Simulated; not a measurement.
Born–Oppenheimer molecular dynamics of H3N (4 atoms, charge 0, multiplicity 1). It starts from a relaxed structure.

Theory: RKS B3LYP-D4/def2-SVP.

```json
{
 "ensemble": "NVT, Nosé–Hoover chain",
 "time step": "0.5 fs",
 "steps asked": "166",
 "set temperature": "400 K",
 "thermostat": "time constant 1 fs, chain length 1",
 "seed": "105329"
}
```

Frames 1 fs apart, positions in Å.

Velocities at 60.0 fs (Å/ps):

```
N 0.21 0.47 0.44
H 18.20 -4.41 15.20
H 8.81 11.62 -27.85
H -29.91 -13.74 6.46
```

```xyz
4
Properties=species:S:1:pos:R:3 time_fs=60.0 energy_less_start_eV=0.050 T=546
N -0.072 0.262 0.120
H 0.500 -0.308 0.753
H -0.897 -0.234 -0.132
H 0.420 0.400 -0.734
4
Properties=species:S:1:pos:R:3 time_fs=61.0 energy_less_start_eV=0.126 T=498
N -0.072 0.263 0.121
H 0.520 -0.313 0.768
H -0.892 -0.224 -0.164
H 0.391 0.385 -0.732
4
Properties=species:S:1:pos:R:3 time_fs=62.0 energy_less_start_eV=0.163 T=332
N -0.071 0.263 0.124
H 0.532 -0.314 0.774
H -0.896 -0.223 -0.195
H 0.374 0.372 -0.745
4
Properties=species:S:1:pos:R:3 time_fs=63.0 energy_less_start_eV=0.153 T=427
N -0.071 0.264 0.128
H 0.534 -0.310 0.769
H -0.906 -0.229 -0.220
H 0.373 0.363 -0.771
4
Properties=species:S:1:pos:R:3 time_fs=64.0 energy_less_start_eV=0.163 T=422
N -0.070 0.265 0.132
H 0.527 -0.303 0.752
H -0.915 -0.240 -0.236
H 0.383 0.356 -0.802
4
Properties=species:S:1:pos:R:3 time_fs=65.0 energy_less_start_eV=0.201 T=288
N -0.070 0.266 0.136
H 0.515 -0.298 0.730
H -0.918 -0.251 -0.239
H 0.398 0.351 -0.824
4
Properties=species:S:1:pos:R:3 time_fs=66.0 energy_less_start_eV=0.211 T=407
N -0.071 0.267 0.137
H 0.503 -0.300 0.705
H -0.911 -0.261 -0.228
H 0.416 0.345 -0.830
4
Properties=species:S:1:pos:R:3 time_fs=67.0 energy_less_start_eV=0.146 T=778
N -0.073 0.270 0.136
H 0.495 -0.318 0.681
H -0.892 -0.272 -0.200
H 0.435 0.339 -0.815
4
Properties=species:S:1:pos:R:3 time_fs=68.0 energy_less_start_eV=0.066 T=391
N -0.075 0.272 0.133
H 0.495 -0.343 0.669
H -0.875 -0.281 -0.172
H 0.447 0.335 -0.788
4
Properties=species:S:1:pos:R:3 time_fs=69.0 energy_less_start_eV=0.028 T=186
N -0.076 0.274 0.130
H 0.500 -0.361 0.668
H -0.869 -0.286 -0.156
H 0.450 0.334 -0.767
4
Properties=species:S:1:pos:R:3 time_fs=70.0 energy_less_start_eV=0.017 T=180
N -0.077 0.276 0.128
H 0.505 -0.375 0.672
H -0.869 -0.293 -0.145
H 0.450 0.336 -0.749
4
Properties=species:S:1:pos:R:3 time_fs=71.0 energy_less_start_eV=0.030 T=313
N -0.076 0.277 0.125
H 0.509 -0.391 0.677
H -0.876 -0.303 -0.132
H 0.450 0.340 -0.729
```

Of the whole run (83 fs, mean temperature of the second half 387 K): The conserved energy stayed within 1.2 meV per atom of its start (net change 0.29 meV per atom), so the integration is sound. A run of 0.083 ps of so small a system gives no equilibrium averages.

Time of the run: 31 s on 1 thread of Arm Neoverse V2, with other jobs on the host, peak memory 0.07 GiB.
